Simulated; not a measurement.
The input, for the program:

```yaml
crystal:
  periodic: [false, false, false]
  atoms:
    - {symbol: Si, position_ang: [0.000000, 0.015493, 0.520743]}
    - {symbol: C, position_ang: [0.000000, -0.067882, -1.284914]}
    - {symbol: H, position_ang: [0.000009, 1.432439, 0.982077]}
    - {symbol: H, position_ang: [1.207154, -0.663745, 1.063509]}
    - {symbol: H, position_ang: [-1.207163, -0.663730, 1.063509]}
    - {symbol: H, position_ang: [0.000002, 0.272219, -2.308057]}
basis:
  gaussian: {orbitals: STO-3G}
magnetization: {spin_polarized: false, initial_magnetization: 4}
correlation: {method: mp2, electrons: all}
output: {forces: true}
```

```sh
$ dft run in.yaml --threads 1 --pin off --events-out ev --progress --plain --max-ram 2393MiB
```

Problem. Roughly how long does this take on 1 thread of Arm Neoverse V1, shared host, and how much host memory?

Solution. 0.27 s wall and 0.06 GiB.

```
208 factors; integrals over basis functions are off by at most 3.9e-5 eV
mean field evaluation 1: about -8833.3477 eV, gradient 1.2e1 eV
mean field evaluation 2: about -8833.4291 eV, gradient 1.2e1 eV
mean field evaluation 4: about -8835.2919 eV, gradient 4.2e0 eV
mean field evaluation 8: about -8836.9056 eV, gradient 4.3e0 eV
mean field evaluation 16: about -8837.4772 eV, gradient 6.9e-4 eV
mean field evaluation 32: about -8837.4772 eV, gradient 5.1e-3 eV
mean field -8837.46938074 eV, -324.7710094902 hartree, gradient 2.8e-6 eV, S^2 6.000000; 2 other end points of the search recorded, 0 dependent functions left out
mean field evaluation 64: about -8837.4823 eV, gradient 5.0e-4 eV
reference -8837.46938074 eV, -324.7710094902 hartree; 14, 10 occupied and 4, 8 virtual orbitals, 208 factors
second order -1.49296165 eV of doubles, -0.00375972 eV of singles
the calculation of the forces begins
Total energy: -8838.96610211 eV, -324.8260129862 hartree
Atom 0 at     0.000000     0.015493     0.520743 Å, force    -0.000006    -0.553391    16.596249 eV/Å
Atom 1 at     0.000000    -0.067882    -1.284914 Å, force     0.000001    -0.066893   -11.647091 eV/Å
Atom 2 at     0.000009     1.432439     0.982077 Å, force    -0.000007    -1.045353    -0.244698 eV/Å
Atom 3 at     1.207154    -0.663745     1.063509 Å, force    -0.555489     0.536921     0.464400 eV/Å
Atom 4 at    -1.207163    -0.663730     1.063509 Å, force     0.555496     0.536914     0.464400 eV/Å
Atom 5 at     0.000002     0.272219    -2.308057 Å, force     0.000005     0.591802    -5.633259 eV/Å
Dipole moment:     0.000000     0.010717    -0.034669 e Å
```

Forces (eV/Å):
```
Si    0.000  -0.553  16.596
C     0.000  -0.067 -11.647
H     0.000  -1.045  -0.245
H    -0.555   0.537   0.464
H     0.555   0.537   0.464
H     0.000   0.592  -5.633
```
